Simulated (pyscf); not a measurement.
`[FH]` + `[F][Ti]([F])([F])[O][SiH3]` → `[F][Ti]([F])([F])[F]` + `[OH][SiH3]`, a four-centre exchange (singlet surface; F–H, O–Ti broken, F–Ti, H–O formed). PySCF, gas phase, ωB97X-D3(BJ)/def2-SVP geometries. Energies in kcal/mol from the separated reactants.

Small-basis levels: PySCF, no dispersion term, spherical d functions. 

In single points B3LYP/LANL2DZ puts the saddle at -2.8 kcal/mol and the reaction energy at +3.9 kcal/mol. Should these be trusted to within a few kcal/mol? Compare with ωB97M-D3(BJ)/def2-TZVP.

ωB97M-D3(BJ)/def2-TZVP gives ΔE‡ = 2.4 kcal/mol and ΔE = -4.1 kcal/mol. B3LYP/LANL2DZ lies 5.1 kcal/mol under it in the barrier and 8.0 kcal/mol over it in the reaction energy, so on this step it does not hold to within 3.0 kcal/mol. At B3LYP/LANL2DZ this geometry lies under both the separated reactants and the separated products, so its ΔE‡ may be no barrier of that level. ωB97M-D3(BJ)/def2-TZVP has limits of its own. On the reactant side the descent ends in an adduct with a F–Ti contact at ωB97X-D3(BJ)/def2-SVP. On the product side the descent ends in an adduct with a O–Ti contact (not fully relaxed) at ωB97X-D3(BJ)/def2-SVP. What is counted as formed (F–Ti) is already present as a longer contact in the reactant adduct; forming that adduct is a step of its own. What is counted as broken (O–Ti) persists as a longer contact in the product adduct; parting that adduct is a step of its own. This is the saddle that the search found; another between the same sides may lie lower.
